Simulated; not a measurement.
## Nudged elastic band run: BH4NO

input.yaml

```yaml
crystal:
  periodic: [false, false, false]
  atoms:
    - { symbol: B, position_ang: [0.41143, -0.032926, 0.019565] }
    - { symbol: "N", position_ang: [0.62496, -0.07734, 1.409107] }
    - { symbol: H, position_ang: [-0.080558, -0.303341, 2.098844] }
    - { symbol: H, position_ang: [1.530812, 0.121475, 1.809818] }
    - { symbol: H, position_ang: [1.334465, 0.250323, -0.709113] }
    - { symbol: O, position_ang: [-0.787028, -0.29118, -0.581222] }
    - { symbol: H, position_ang: [-1.49228, -0.51371, 0.0341] }
basis:
  gaussian: { orbitals: def2-SVP }
hamiltonian:
  xc: pbe0
neb:
  order_check: false
  images: 7
  f_tol: 0.05
  max_iterations: 60
  final_atoms:
    - { symbol: B, position_ang: [-1.43354199, -0.58899988, -1.6272177] }
    - { symbol: "N", position_ang: [0.81466696, 0.0911755, 1.30103635] }
    - { symbol: H, position_ang: [0.35504762, 0.52596305, 2.10120625] }
    - { symbol: H, position_ang: [1.36773688, -0.68865184, 1.65675368] }
    - { symbol: H, position_ang: [1.46854486, 0.77575717, 0.92092117] }
    - { symbol: O, position_ang: [-0.85173717, -0.62193464, -0.50581524] }
    - { symbol: H, position_ang: [-0.17891617, -0.34000835, 0.2342145] }
  initial_path:
    images:
      - { positions_ang: [[0.41143, -0.032926, 0.019565], [0.62496, -0.07734, 1.409107], [-0.080558, -0.303341, 2.098844], [1.530812, 0.121475, 1.809818], [1.334465, 0.250323, -0.709113], [-0.787028, -0.29118, -0.581222], [-1.49228, -0.51371, 0.0341]] }
      - { positions_ang: [[0.30851285, -0.02662462, 0.01430906], [0.72799719, -0.05621282, 1.4087914], [-0.02062992, -0.28976043, 2.06007098], [1.62739642, 0.16119584, 1.84031321], [1.34824805, 0.18316294, -0.53574133], [-0.89594349, -0.22085555, -0.6119439], [-1.55378011, -0.59760436, -0.09470042]] }
      - { positions_ang: [[0.20559571, -0.02032324, 0.00905313], [0.83103438, -0.03508564, 1.4084758], [0.03929815, -0.27617985, 2.02129795], [1.72398085, 0.20091668, 1.87080843], [1.36203111, 0.11600288, -0.36236966], [-1.00485897, -0.15053111, -0.6426658], [-1.61528022, -0.68149872, -0.22350085]] }
      - { positions_ang: [[0.10267856, -0.01402186, 0.00379719], [0.93407157, -0.01395846, 1.40816019], [0.09922623, -0.26259928, 1.98252493], [1.82056527, 0.24063752, 1.90130364], [1.37581416, 0.04884281, -0.18899799], [-1.11377446, -0.08020666, -0.6733877], [-1.67678033, -0.76539308, -0.35230127]] }
      - { positions_ang: [[-0.00023859, -0.00772048, -0.00145874], [1.03710877, 0.00716872, 1.40784459], [0.1591543, -0.2490187, 1.94375191], [1.91714969, 0.28035836, 1.93179886], [1.38959721, -0.01831725, -0.01562632], [-1.22268994, -0.00988221, -0.7041096], [-1.73828044, -0.84928744, -0.48110169]] }
      - { positions_ang: [[-0.35856444, -0.15304033, -0.40789848], [0.98149831, 0.02817042, 1.38114253], [0.20812763, -0.05527326, 1.98311549], [1.77979649, 0.03810581, 1.86303756], [1.40933412, 0.18020136, 0.21851055], [-1.12995175, -0.16289532, -0.65453601], [-1.34843937, -0.72196767, -0.30227264]] }
      - { positions_ang: [[-0.71689029, -0.29836018, -0.81433822], [0.92588786, 0.04917211, 1.35444047], [0.25710096, 0.13847217, 2.02247908], [1.64244329, -0.20414674, 1.79427627], [1.42907104, 0.37871996, 0.45264742], [-1.03721356, -0.31590843, -0.60496242], [-0.9585983, -0.5946479, -0.1234436]] }
      - { positions_ang: [[-1.07521614, -0.44368003, -1.22077796], [0.87027741, 0.0701738, 1.32773841], [0.30607429, 0.33221761, 2.06184266], [1.50509008, -0.44639929, 1.72551497], [1.44880795, 0.57723856, 0.6867843], [-0.94447536, -0.46892154, -0.55538883], [-0.56875724, -0.46732812, 0.05538545]] }
      - { positions_ang: [[-1.43354199, -0.58899988, -1.6272177], [0.81466696, 0.0911755, 1.30103635], [0.35504762, 0.52596305, 2.10120625], [1.36773688, -0.68865184, 1.65675368], [1.46854486, 0.77575717, 0.92092117], [-0.85173717, -0.62193464, -0.50581524], [-0.17891617, -0.34000835, 0.2342145]] }
```

Launched with:

```bash
$ dft run input.yaml --threads 1 --pin off --max-ram 2048MiB --backend cpu --events-out ev --progress --plain --runs-dir out
```

Output, in part (warnings, iteration lines, the closing report on the highest movable image, with atoms numbered from 0):

```
NEB end point (image 0): max|allowed force component| = 1.886e-2 eV/Å (the criterion of neb.relax_end_points is 1.000e-2)
NEB end point (image 8): max|allowed force component| = 1.216e-2 eV/Å (the criterion of neb.relax_end_points is 1.000e-2)
NEB iter   1: max|band force component| = 1.311e3 eV/Å  barrier→ = 314.1586 eV  barrier← = 311.0798 eV  Δτ_max = 0.2000 Å  (216 SCF iters)
NEB iter   2: max|band force component| = 5.747e2 eV/Å  barrier→ = 143.8441 eV  barrier← = 140.7653 eV  Δτ_max = 0.2000 Å  (198 SCF iters)
NEB iter   3: max|band force component| = 2.818e2 eV/Å  barrier→ = 62.9110 eV  barrier← = 59.8322 eV  Δτ_max = 0.1981 Å  (198 SCF iters)
NEB iter   4: max|band force component| = 1.328e2 eV/Å  barrier→ = 29.2035 eV  barrier← = 26.1248 eV  Δτ_max = 0.1964 Å  (194 SCF iters)
NEB iter   5: max|band force component| = 7.197e1 eV/Å  barrier→ = 15.6259 eV  barrier← = 12.5471 eV  Δτ_max = 0.2000 Å  (196 SCF iters)
NEB iter   6: max|band force component| = 3.188e1 eV/Å  barrier→ = 9.2676 eV  barrier← = 6.1889 eV  Δτ_max = 0.2000 Å  (200 SCF iters)
NEB iter   7: max|band force component| = 1.618e1 eV/Å  barrier→ = 6.2895 eV  barrier← = 3.2108 eV  Δτ_max = 0.2000 Å  (201 SCF iters)
NEB iter   8: max|band force component| = 2.318e1 eV/Å  barrier→ = 7.8724 eV  barrier← = 4.7936 eV  Δτ_max = 0.1018 Å  (196 SCF iters)
NEB iter   9: max|band force component| = 8.521e0 eV/Å  barrier→ = 5.7646 eV  barrier← = 2.6858 eV  Δτ_max = 0.2000 Å  (192 SCF iters)
NEB iter  10: max|band force component| = 3.398e0 eV/Å  barrier→ = 5.0277 eV  barrier← = 1.9489 eV  Δτ_max = 0.2000 Å  (205 SCF iters)
NEB iter  11: max|band force component| = 4.606e0 eV/Å  barrier→ = 4.8039 eV  barrier← = 1.7251 eV  Δτ_max = 0.1041 Å  (199 SCF iters)
NEB iter  12: max|band force component| = 1.939e0 eV/Å  barrier→ = 4.6500 eV  barrier← = 1.5712 eV  Δτ_max = 0.1959 Å  (185 SCF iters)
NEB iter  13: max|band force component| = 2.784e0 eV/Å  barrier→ = 4.7784 eV  barrier← = 1.6996 eV  Δτ_max = 0.0984 Å  (204 SCF iters)
NEB iter  14: max|band force component| = 2.562e0 eV/Å  barrier→ = 4.5779 eV  barrier← = 1.4991 eV  Δτ_max = 0.0494 Å  (182 SCF iters)
NEB iter  15: max|band force component| = 8.469e-1 eV/Å  barrier→ = 4.4292 eV  barrier← = 1.3505 eV  Δτ_max = 0.0989 Å  (181 SCF iters)
NEB iter  16: max|band force component| = 7.177e-1 eV/Å  barrier→ = 4.1565 eV  barrier← = 1.0777 eV  Δτ_max = 0.0993 Å  (183 SCF iters)
NEB iter  17: max|band force component| = 8.646e-1 eV/Å  barrier→ = 4.0652 eV  barrier← = 0.9865 eV  Δτ_max = 0.1007 Å  (181 SCF iters)
NEB iter  18: max|band force component| = 1.028e0 eV/Å  barrier→ = 4.0622 eV  barrier← = 0.9834 eV  Δτ_max = 0.1016 Å  (183 SCF iters)
NEB iter  19: max|band force component| = 9.136e-1 eV/Å  barrier→ = 4.0340 eV  barrier← = 0.9552 eV  Δτ_max = 0.2000 Å  (184 SCF iters)
NEB iter  20: max|band force component| = 9.359e-1 eV/Å  barrier→ = 3.9123 eV  barrier← = 0.8335 eV  Δτ_max = 0.1011 Å  (200 SCF iters)
NEB iter  21: max|band force component| = 9.047e-1 eV/Å  barrier→ = 3.8930 eV  barrier← = 0.8142 eV  Δτ_max = 0.1015 Å  (184 SCF iters)
NEB iter  22: max|band force component| = 2.546e0 eV/Å  barrier→ = 3.8994 eV  barrier← = 0.8206 eV  Δτ_max = 0.0499 Å  (186 SCF iters)
NEB iter  23: max|band force component| = 5.786e-1 eV/Å  barrier→ = 3.9044 eV  barrier← = 0.8256 eV  Δτ_max = 0.1001 Å  (177 SCF iters)
NEB iter  24: max|band force component| = 4.279e-1 eV/Å  barrier→ = 3.9286 eV  barrier← = 0.8498 eV  CI = image 5  Δτ_max = 0.1009 Å  (185 SCF iters)
NEB iter  25: max|band force component| = 1.291e0 eV/Å  barrier→ = 3.9334 eV  barrier← = 0.8546 eV  CI = image 5  Δτ_max = 0.0510 Å  (185 SCF iters)
NEB iter  26: max|band force component| = 4.363e-1 eV/Å  barrier→ = 3.9313 eV  barrier← = 0.8526 eV  CI = image 5  Δτ_max = 0.0999 Å  (180 SCF iters)
NEB iter  27: max|band force component| = 4.735e-1 eV/Å  barrier→ = 3.9322 eV  barrier← = 0.8534 eV  CI = image 5  Δτ_max = 0.0502 Å  (185 SCF iters)
NEB iter  28: max|band force component| = 3.680e-1 eV/Å  barrier→ = 3.9307 eV  barrier← = 0.8519 eV  CI = image 5  Δτ_max = 0.0998 Å  (176 SCF iters)
NEB iter  29: max|band force component| = 3.124e-1 eV/Å  barrier→ = 3.9241 eV  barrier← = 0.8453 eV  CI = image 5  Δτ_max = 0.0989 Å  (186 SCF iters)
NEB iter  30: max|band force component| = 1.657e-1 eV/Å  barrier→ = 3.9153 eV  barrier← = 0.8365 eV  CI = image 5  Δτ_max = 0.1024 Å  (177 SCF iters)
NEB iter  31: max|band force component| = 2.766e-1 eV/Å  barrier→ = 3.9083 eV  barrier← = 0.8295 eV  CI = image 5  Δτ_max = 0.0496 Å  (179 SCF iters)
NEB iter  32: max|band force component| = 2.828e-1 eV/Å  barrier→ = 3.9067 eV  barrier← = 0.8279 eV  CI = image 5  Δτ_max = 0.0250 Å  (174 SCF iters)
NEB iter  33: max|band force component| = 2.249e-1 eV/Å  barrier→ = 3.9062 eV  barrier← = 0.8274 eV  CI = image 5  Δτ_max = 0.0501 Å  (178 SCF iters)
NEB iter  34: max|band force component| = 1.932e-1 eV/Å  barrier→ = 3.9048 eV  barrier← = 0.8260 eV  CI = image 5  Δτ_max = 0.0496 Å  (174 SCF iters)
NEB iter  35: max|band force component| = 1.082e-1 eV/Å  barrier→ = 3.9054 eV  barrier← = 0.8266 eV  CI = image 5  Δτ_max = 0.0501 Å  (176 SCF iters)
NEB iter  36: max|band force component| = 8.869e-2 eV/Å  barrier→ = 3.9043 eV  barrier← = 0.8255 eV  CI = image 5  Δτ_max = 0.0499 Å  (176 SCF iters)
NEB iter  37: max|band force component| = 9.737e-2 eV/Å  barrier→ = 3.9048 eV  barrier← = 0.8260 eV  CI = image 5  Δτ_max = 0.0252 Å  (173 SCF iters)
NEB iter  38: max|band force component| = 7.449e-2 eV/Å  barrier→ = 3.9043 eV  barrier← = 0.8255 eV  CI = image 5  Δτ_max = 0.0250 Å  (172 SCF iters)
NEB iter  39: max|band force component| = 7.375e-2 eV/Å  barrier→ = 3.9039 eV  barrier← = 0.8251 eV  CI = image 5  Δτ_max = 0.0250 Å  (178 SCF iters)
NEB iter  40: max|band force component| = 6.576e-2 eV/Å  barrier→ = 3.9035 eV  barrier← = 0.8247 eV  CI = image 5  Δτ_max = 0.0125 Å  (175 SCF iters)
NEB iter  41: max|band force component| = 6.605e-2 eV/Å  barrier→ = 3.9034 eV  barrier← = 0.8246 eV  CI = image 5  Δτ_max = 0.0125 Å  (174 SCF iters)
NEB iter  42: max|band force component| = 7.256e-2 eV/Å  barrier→ = 3.9031 eV  barrier← = 0.8244 eV  CI = image 5  Δτ_max = 0.0250 Å  (169 SCF iters)
NEB iter  43: max|band force component| = 8.503e-2 eV/Å  barrier→ = 3.9027 eV  barrier← = 0.8240 eV  CI = image 5  Δτ_max = 0.0499 Å  (177 SCF iters)
NEB iter  44: max|band force component| = 9.122e-2 eV/Å  barrier→ = 3.9024 eV  barrier← = 0.8236 eV  CI = image 5  Δτ_max = 0.0250 Å  (179 SCF iters)
NEB iter  45: max|band force component| = 9.135e-2 eV/Å  barrier→ = 3.9021 eV  barrier← = 0.8233 eV  CI = image 5  Δτ_max = 0.0250 Å  (174 SCF iters)
NEB iter  46: max|band force component| = 9.303e-2 eV/Å  barrier→ = 3.9018 eV  barrier← = 0.8231 eV  CI = image 5  Δτ_max = 0.0250 Å  (173 SCF iters)
NEB iter  47: max|band force component| = 1.239e-1 eV/Å  barrier→ = 3.9016 eV  barrier← = 0.8228 eV  CI = image 5  Δτ_max = 0.0125 Å  (177 SCF iters)
NEB iter  48: max|band force component| = 9.482e-2 eV/Å  barrier→ = 3.9015 eV  barrier← = 0.8227 eV  CI = image 5  Δτ_max = 0.0125 Å  (166 SCF iters)
NEB iter  49: max|band force component| = 9.728e-2 eV/Å  barrier→ = 3.9014 eV  barrier← = 0.8226 eV  CI = image 5  Δτ_max = 0.0250 Å  (165 SCF iters)
NEB iter  50: max|band force component| = 1.231e-1 eV/Å  barrier→ = 3.9013 eV  barrier← = 0.8226 eV  CI = image 5  Δτ_max = 0.0495 Å  (170 SCF iters)
NEB iter  51: max|band force component| = 9.462e-2 eV/Å  barrier→ = 3.9013 eV  barrier← = 0.8225 eV  CI = image 5  Δτ_max = 0.0502 Å  (163 SCF iters)
NEB iter  52: max|band force component| = 1.147e-1 eV/Å  barrier→ = 3.9012 eV  barrier← = 0.8224 eV  CI = image 5  Δτ_max = 0.0250 Å  (158 SCF iters)
NEB iter  53: max|band force component| = 7.673e-2 eV/Å  barrier→ = 3.9012 eV  barrier← = 0.8224 eV  CI = image 5  Δτ_max = 0.0250 Å  (157 SCF iters)
NEB iter  54: max|band force component| = 4.606e-2 eV/Å  barrier→ = 3.9012 eV  barrier← = 0.8224 eV  CI = image 5  Δτ_max = 0.0000 Å  (328 SCF iters)
Total energy: -4268.89717996 eV, -156.8790778010 hartree
Atom 0 at    -0.523204    -0.071763    -0.952016 Å, force    -0.000922    -0.002925    -0.007063 eV/Å
Atom 1 at     1.189781     0.139505     1.702887 Å, force     0.002227     0.000710    -0.000926 eV/Å
Atom 2 at     1.274730     0.997195     2.247637 Å, force    -0.000023    -0.000052     0.000755 eV/Å
Atom 3 at     1.991271    -0.435073     1.961958 Å, force    -0.000336    -0.000326     0.001421 eV/Å
Atom 4 at     1.344490     0.411310     0.730481 Å, force    -0.001806    -0.000622     0.000235 eV/Å
Atom 5 at    -1.647922    -0.584257    -0.569777 Å, force    -0.003949     0.003829     0.010990 eV/Å
Atom 6 at    -2.087346    -1.303615    -1.040071 Å, force     0.004809    -0.000615    -0.005411 eV/Å
Dipole moment:    -0.201662    -0.286969    -0.061786 e Å
```

The forces met the threshold. Neighbouring images differ by up to 2.8 eV, so the band resolves the path poorly. A vibrational analysis at the climbing image gives one clearly imaginary mode, 155i cm⁻¹: a first-order saddle point. The orbitals stay closed-shell, which can raise the energy where a bond breaks towards radicals; this wasn't checked here.

Final band (atoms are numbered from 1 in the order of the input):

```tsv
image	path coordinate (Å)	energy (kcal/mol)	B1–N2 (Å)	B1–H5 (Å)	N2–H5 (Å)
0	0.00	0.0	1.41	1.21	2.26
1	1.58	10.9	1.44	1.23	2.35
2	3.15	17.8	1.40	1.21	2.03
3	4.72	83.3	1.71	2.26	1.03
4	6.28	86.8	2.17	2.47	1.02
5	7.85	90.0	3.17	2.56	1.02
6	9.15	86.9	3.14	2.61	1.02
7	10.45	77.1	3.27	2.95	1.02
8	11.76	71.0	3.75	4.10	1.02
```

Time of the run: 11 min on 1 thread of Intel(R) Xeon(R) Platinum 8259CL CPU @ 2.50GHz (Skylake/Cascade Lake) (shared host), peak memory 0.13 GiB.
